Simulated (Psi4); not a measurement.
# HF/cc-pVQZ (density fitting, sweep point 6) run of [B2H7]−

What is the energy change on altering one bond length of [B2H7]− at HF/cc-pVQZ (density fitting, sweep point 6)? 

Program for the calculation: Psi4 1.11.

## 1. The structure to begin with

[B2H7]−: 9 atoms, total charge -1, spin state singlet. The coordinates come from a GFN2-xTB relaxation.

Bond lengths: B1–H2 1.320 Å, H2–B3 1.317 Å, B1–H4 1.200 Å, B1–H5 1.200 Å, B1–H6 1.200 Å, B3–H7 1.200 Å, B3–H8 1.200 Å, B3–H9 1.200 Å. Some angles: B1–H2–B3 179.7°, H2–B1–H4 106.0°, H2–B1–H5 106.1°, H2–B1–H6 106.1°, H4–B1–H5 112.6°, H4–B1–H6 112.6°, H5–B1–H6 112.7°, H2–B3–H7 106.1°, H2–B3–H8 106.1°, H2–B3–H9 106.2°.

## 2. The energy at HF/cc-pVQZ (density fitting, sweep point 6)

calc.in reads:

```
memory 1600 mb

molecule molecule1 {
  -1 1
  B      0.998980     0.432440    -0.745020
  H     -0.001410     0.003060     0.001110
  B     -0.997930    -0.431900     0.744300
  H      0.693930     1.535020    -1.106020
  H      1.967190     0.430160    -0.036430
  H      1.091060    -0.342710    -1.656210
  H     -1.902880    -0.657850    -0.011110
  H     -1.250220     0.453020     1.515040
  H     -0.598710    -1.421240     1.294350
  units angstrom
  symmetry c1
}

set basis cc-pVQZ
set puream true
set scf_type df

energy('scf')
print_variables()
```

Command:

```bash
$ psi4 -n 1 calc.in calc.out
```

calc.out:

```text
[...]
  Running in c1 symmetry.
[...]
  Nuclear repulsion =   31.711539736682294
[...]
  Multiplicity = 1
[...]
  Nalpha       = 9
  Nbeta        = 9
[...]
    Number of basis functions: 320
[...]
   @DF-RHF iter   1:   -53.34531299084815   -9.68335e-01   9.71844e-04 DIIS/ADIIS
[...]
   @DF-RHF iter   6:   -53.42630095587916   -3.45360e-07   2.47989e-07 DIIS
[...]
    Orbital Energies [Eh]
    ---------------------
    Doubly Occupied:
       1A     -7.368052     2A     -7.367629     3A     -0.564392
       4A     -0.474670     5A     -0.273220     6A     -0.273129
       7A     -0.273012     8A     -0.253394     9A     -0.253322
[...]
  @DF-RHF Final Energy:   -53.42630095587916
   => Energetics <=
    Nuclear Repulsion Energy =             31.7115397366822940
    One-Electron Energy =                -136.0740373698653229
    Two-Electron Energy =                  50.9361966773038617
    Total Energy =                        -53.4263009558791637
[...]
 Multipole Moments:
 ------------------------------------------------------------------------------------
     Multipole            Electronic (a.u.)      Nuclear  (a.u.)        Total (a.u.)
 ------------------------------------------------------------------------------------
 L = 1.  Multiply by 2.5417464519 to convert [e a0] to [Debye]
 Dipole X            :          0.0092136           -0.0036593            0.0055543
 Dipole Y            :          0.0050582           -0.0018859            0.0031723
 Dipole Z            :         -0.0066597            0.0025223           -0.0041374
 Magnitude           :                                                    0.0076178
[...]
```

It took 3.9 s on 1 thread of Intel Xeon 6975P-C (Granite Rapids), shared host; peak memory 0.81 GiB.

## 3. The distorted shape, same level

job.inp reads:

```
memory 1.6 GB

molecule {
  -1 1
  B      1.451459     0.545416    -0.367312
  H      0.451069     0.116036     0.378818
  B     -0.545451    -0.318924     1.122008
  H      1.146409     1.647996    -0.728312
  H      2.419669     0.543136     0.341278
  H      1.543539    -0.229734    -1.278502
  H     -1.902880    -0.657850    -0.011110
  H     -0.797741     0.565996     1.892748
  H     -0.146231    -1.308264     1.672058
  units angstrom
  symmetry c1
}

set {
  puream true
  scf_type df
}

E, wfn = energy('scf/cc-pVQZ', return_wfn=True)
```

Command:

```bash
$ psi4 -n 1 job.inp job.out
```

job.out:

```text
[...]
  Running in c1 symmetry.
[...]
  Nuclear repulsion =   30.686034910292520
[...]
  Multiplicity = 1
[...]
  Nalpha       = 9
  Nbeta        = 9
[...]
    Number of basis functions: 320
[...]
   @DF-RHF iter   1:   -53.28324178175288   -1.06358e+00   9.36962e-04 DIIS/ADIIS
[...]
   @DF-RHF iter   7:   -53.37055201630614   -2.47036e-07   2.86395e-07 DIIS
[...]
    Orbital Energies [Eh]
    ---------------------
    Doubly Occupied:
       1A     -7.440237     2A     -7.382522     3A     -0.574742
       4A     -0.477553     5A     -0.296695     6A     -0.295016
       7A     -0.276407     8A     -0.270487     9A     -0.187234
[...]
  @DF-RHF Final Energy:   -53.37055201630614
   => Energetics <=
    Nuclear Repulsion Energy =             30.6860349102925198
    One-Electron Energy =                -133.7114828868272411
    Two-Electron Energy =                  49.6548959602285862
    Total Energy =                        -53.3705520163061351
[...]
 Multipole Moments:
 ------------------------------------------------------------------------------------
     Multipole            Electronic (a.u.)      Nuclear  (a.u.)        Total (a.u.)
 ------------------------------------------------------------------------------------
 L = 1.  Multiply by 2.5417464519 to convert [e a0] to [Debye]
 Dipole X            :          1.0961149           -0.3548307            0.7412842
 Dipole Y            :          0.2978706           -0.0895672            0.2083034
 Dipole Z            :          0.7038036           -0.2906189            0.4131848
 Magnitude           :                                                    0.8738502
[...]
```

It took 3.9 s on 1 thread of Intel Xeon 6975P-C (Granite Rapids), shared host; peak memory 0.81 GiB.

## 4. Results

Level: HF/cc-pVQZ (density fitting, sweep point 6).

| quantity | value |
| --- | --- |
| first shape: total energy | -53.42630 Eh |
| first shape: HOMO energy | -6.89 eV |
| first shape: LUMO energy | 7.34 eV |
| first shape: HOMO–LUMO gap (to an unbound level, set by the basis) | 14.24 eV |
| distorted shape: total energy | -53.37055 Eh |
| distorted shape: HOMO energy | -5.09 eV |
| distorted shape: LUMO energy | 7.12 eV |
| distorted shape: HOMO–LUMO gap (to an unbound level, set by the basis) | 12.22 eV |
| energy change with the B3–H7 bond stretched from 1.200 to 1.800 Å | 1.517 eV |

In words: With the B3–H7 bond stretched from 1.200 to 1.800 Å the energy rises by 1.52 eV (35 kcal/mol). The first shape isn't relaxed at this level, so the change isn't measured from a minimum.
